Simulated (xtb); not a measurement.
Harmonic IR lines of one isomer of C4H8, unscaled. Level of theory: GFN2-xTB (xtb).

wavenumber (cm⁻¹): 988 (w), 1007 (w), 1124 (w), 1282 (w), 1402 (vw), 1481 (w), 1487 (w), 2993 (m), 3009 (s), 3036 (w), 3057 (vs)

Q: Say which structure gives these lines.
A) `C=CCC`
B) `C=C(C)C`
C) `C/C=C/C`

A: C, `C/C=C/C`
